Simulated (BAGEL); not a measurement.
**C2HFN− (SMILES N#C[CH-]F): HF/STO-3G (density fitting with qzvpp-jkfit)**

Aim: the vertical ionisation energy of C2HFN− at HF/STO-3G (density fitting with qzvpp-jkfit), from 2 runs. 

The calculation is run with BAGEL 1.2.2.

2 further runs of the same task are left out: 2 set aside as unsound or not needed.

**1. Starting point**

The species is C2HFN− (5 atoms), meant as a singlet with charge -1. As SMILES, `N#C[CH-]F`. The coordinates come from a GFN2-xTB relaxation.

Bond lengths: N1–C2 1.174 Å, C2–C3 1.362 Å, C3–F4 1.446 Å, C3–H5 1.095 Å. Angles: N1–C2–C3 167.9°, C2–C3–F4 116.1°, C2–C3–H5 117.5°, F4–C3–H5 107.4°.

**2. A single-point energy at HF/STO-3G (density fitting with qzvpp-jkfit)**

input.json reads:

```json
{ "bagel": [

{
  "title": "molecule",
  "basis": "sto-3g",
  "df_basis": "qzvpp-jkfit",
  "angstrom": "true",
  "geometry": [
    { "atom": "N", "xyz": [   -0.653610,   -1.093230,    1.547250 ] },
    { "atom": "C", "xyz": [   -0.266930,   -0.468610,    0.631480 ] },
    { "atom": "C", "xyz": [    0.333310,    0.396590,   -0.232200 ] },
    { "atom": "F", "xyz": [   -0.551190,    1.159840,   -1.083500 ] },
    { "atom": "H", "xyz": [    1.138420,    0.005420,   -0.863030 ] }
  ]
},
{
  "title": "hf",
  "charge": -1
},
{
  "title": "print",
  "file": "orbitals.molden",
  "orbitals": "true"
}

]}
```

The run is started by

```bash
$ BAGEL_NUM_THREADS=1 BAGEL input.json > input.out
```

Output:

```text
* using 1 threads per process

  ===============================================================
  ===============================================================

  *** Geometry ***

  { "atom" : "N", "xyz" : [     -1.235144,     -2.065905,      2.923879 ] },
  { "atom" : "C", "xyz" : [     -0.504425,     -0.885545,      1.193324 ] },
  { "atom" : "C", "xyz" : [      0.629865,      0.749446,     -0.438794 ] },
  { "atom" : "F", "xyz" : [     -1.041598,      2.191780,     -2.047518 ] },
  { "atom" : "H", "xyz" : [      2.151302,      0.010242,     -1.630890 ] },

  Number of auxiliary basis functions:      322

  Since a DF basis is specified, we compute 2- and 3-index integrals:
    o Being stored without compression. Storage requirement is 0.001 GB

  Number of basis functions:       21
  Number of electrons      :       29

    * METHOD: MOLECULE                             0.06

  *** RHF ***

  === Nuclear Repulsion ===
    90.9971738764

      * DIIS with orbital gradients will be used.

  === RHF iteration (sto-3g) ===
      0       -226.81238612          0.03146724           0.00
      1       -226.86508790          0.02704730           0.00
      2       -226.93454348          0.00280750           0.00
      3       -226.93662157          0.00092973           0.00
      4       -226.93691034          0.00041623           0.00
      5       -226.93698139          0.00017151           0.00
      6       -226.93699426          0.00006230           0.00
      7       -226.93699625          0.00002667           0.00
      8       -226.93699644          0.00001741           0.00
      9       -226.93699649          0.00000593           0.00
     10       -226.93699650          0.00000272           0.00
     11       -226.93699651          0.00000127           0.00
     12       -226.93699651          0.00000047           0.00
     13       -226.93699651          0.00000018           0.00
     14       -226.93699651          0.00000010           0.00
     15       -226.93699651          0.00000005           0.00
     16       -226.93699651          0.00000001           0.00
     17       -226.93699651          0.00000001           0.00
    * SCF iteration converged.

    * Permanent dipole moment:
           (    0.064789,    -0.241347,     0.799713) a.u.

    * METHOD: HF                                   0.11

    * METHOD: PRINT                                0.00

  ===============================================================
```

It took 0.3 s on 1 thread of Arm Neoverse V1, shared host.

**3. Doublet neutral C2HFN, same level**

job.json reads:

```json
{ "bagel" : [

{
  "title" : "molecule",
  "basis" : "sto-3g",
  "df_basis" : "qzvpp-jkfit",
  "angstrom" : true,
  "geometry" : [
    { "atom" : "N", "xyz" : [   -0.653610,   -1.093230,    1.547250 ] },
    { "atom" : "C", "xyz" : [   -0.266930,   -0.468610,    0.631480 ] },
    { "atom" : "C", "xyz" : [    0.333310,    0.396590,   -0.232200 ] },
    { "atom" : "F", "xyz" : [   -0.551190,    1.159840,   -1.083500 ] },
    { "atom" : "H", "xyz" : [    1.138420,    0.005420,   -0.863030 ] }
  ]
},
{ "title" : "uhf", "nopen" : 1 },
{ "title" : "print", "file" : "orbitals.molden", "orbitals" : true }

]}
```

The run is started by

```bash
$ BAGEL_NUM_THREADS=1 BAGEL job.json > job.out
```

Output:

```text
* using 1 threads per process

  ===============================================================
  ===============================================================

  *** Geometry ***

  { "atom" : "N", "xyz" : [     -1.235144,     -2.065905,      2.923879 ] },
  { "atom" : "C", "xyz" : [     -0.504425,     -0.885545,      1.193324 ] },
  { "atom" : "C", "xyz" : [      0.629865,      0.749446,     -0.438794 ] },
  { "atom" : "F", "xyz" : [     -1.041598,      2.191780,     -2.047518 ] },
  { "atom" : "H", "xyz" : [      2.151302,      0.010242,     -1.630890 ] },

  Number of auxiliary basis functions:      322

  Since a DF basis is specified, we compute 2- and 3-index integrals:
    o Being stored without compression. Storage requirement is 0.001 GB

  Number of basis functions:       21
  Number of electrons      :       29

    * METHOD: MOLECULE                             0.06

  *** Open-shell HF ***

  === Nuclear Repulsion ===
    90.9971738764

      * DIIS with orbital gradients will be used.

  === UHF iteration (sto-3g) ===
      0       -226.85912835          0.07979931           0.01
      1       -226.94382307          0.06885553           0.01
      2       -226.97715875          0.06187569           0.01
      3       -227.06826850          0.00342124           0.01
      4       -227.07135424          0.00173633           0.01
      5       -227.07406925          0.00094502           0.01
      6       -227.07578861          0.00072743           0.01
      7       -227.07796068          0.00041949           0.01
      8       -227.07988717          0.00012744           0.01
      9       -227.08032507          0.00009813           0.01
     10       -227.08058856          0.00008327           0.01
     11       -227.08112437          0.00006742           0.01
     12       -227.08150108          0.00004252           0.01
     13       -227.08156660          0.00002165           0.01
     14       -227.08157185          0.00001245           0.01
     15       -227.08157186          0.00000569           0.01
     16       -227.08157175          0.00000474           0.01
     17       -227.08157210          0.00000235           0.01
     18       -227.08157211          0.00000059           0.01
     19       -227.08157211          0.00000037           0.01
     20       -227.08157212          0.00000018           0.01
     21       -227.08157212          0.00000011           0.01
     22       -227.08157212          0.00000005           0.01
     23       -227.08157212          0.00000003           0.01
     24       -227.08157212          0.00000002           0.01
     25       -227.08157212          0.00000001           0.01
     26       -227.08157212          0.00000001           0.01
    * SCF iteration converged.

    * S^2 (UHF) is 1.1282

    * Permanent dipole moment:
           (   -0.531538,    -0.216549,     0.483718) a.u.

    * METHOD: UHF                                  0.24

    * METHOD: PRINT                                0.00

  ===============================================================
```

Run time: 0.42 s. Hardware: 1 thread of Arm Neoverse V1, shared host.

**4. Summary of results**

Level: HF/STO-3G (density fitting with qzvpp-jkfit).

| quantity | value |
| --- | --- |
| singlet C2HFN−: total energy | -226.93700 Eh |
| singlet C2HFN−: HOMO energy | 2.44 eV |
| singlet C2HFN−: LUMO energy | 16.94 eV |
| singlet C2HFN−: HOMO–LUMO gap (to an unbound level, set by the basis) | 14.50 eV |
| doublet neutral C2HFN: total energy | -227.08157 Eh |
| doublet neutral C2HFN: dipole moment | 1.91 D |
| doublet neutral C2HFN: ⟨S²⟩ | 1.128 |
| vertical detachment energy (to the doublet neutral) | -3.934 eV |

The species is unbound against losing an electron at this level, by 3.93 eV (−91 kcal/mol); missing correlation or diffuse functions can give that sign where the real anion is bound. In a minimal basis such a difference can be off by several eV, whatever the method. The HOMO (singlet C2HFN−) lies at positive energy, 2.44 eV: the electron is unbound at this level or held by a compact basis; values depend on the basis. ⟨S²⟩ (doublet neutral C2HFN) is 1.13 where a pure doublet has 0.75: the reference is spin-contaminated.
